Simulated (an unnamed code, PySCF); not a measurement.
Breaking the Si2–F1 bond in SiF4 (SMILES F[Si](F)(F)F) (multiplicity 1 held, fragments rigid). Energies count from the point at 1.567 Å.
Geometry at that point (charge 0, multiplicity 1):
| atom | x (Å) | y (Å) | z (Å) |
|---|---|---|---|
| F | 0.4310 | 1.1593 | -0.9627 |
| Si | 0.0000 | 0.0000 | 0.0000 |
| F | -0.5503 | 0.6076 | 1.3359 |
| F | -1.1193 | -0.8581 | -0.6838 |
| F | 1.2386 | -0.9089 | 0.3107 |

Restricted levels (R-, RO-) in cc, def2 and unpolarised 6-31G sets keep to the state of the molecule at rest. U- levels take the lowest unrestricted solution at each point, which mixes spins at long bonds. Levels need not reach the same state.

Rows in 6-31G* carry no dispersion term and start afresh at each structure (6-31G* with six Cartesian d functions). MP2/6-31G* freezes PySCF's default core.

The values were computed with the unnamed code (Gaussian orbitals); PySCF for 6-31G* rows. Values without a source in brackets are computed.

Energies in eV.

```csv
R (Å),R-PBE/cc-pV(T+d)Z,U-B3LYP/cc-pV(T+d)Z,R-wB97X-V/cc-pV(T+d)Z,U-wB97X-V/cc-pV(T+d)Z,R-MP2/6-31G*
1.254,3.88,3.71,3.74,3.74,4.39
1.411,0.73,0.65,0.65,0.65,0.86
1.567,0.00,0.00,0.00,0.00,0.00
1.724,0.29,0.37,0.38,0.38,0.31
1.881,0.97,1.13,1.17,1.17,1.12
2.116,2.19,2.44,2.54,2.54,2.57
2.351,3.34,3.67,3.85,3.85,3.96
2.743,4.86,5.29,5.66,5.63,5.85
3.135,5.91,6.11,7.00,6.54,7.13
3.605,6.69,6.58,8.13,6.99,7.94
4.232,7.24,6.83,9.13,7.15,8.05
5.016,7.54,6.94,9.83,7.18,7.24
```

Doubts at one or more of the structures used: a restricted determinant that unrestricted orbitals would lower (R-PBE/cc-pV(T+d)Z, R-wB97X-V/cc-pV(T+d)Z, R-MP2/6-31G*); a spin-contaminated determinant (U-B3LYP/cc-pV(T+d)Z, U-wB97X-V/cc-pV(T+d)Z).

The unnamed code is a first-principles code.
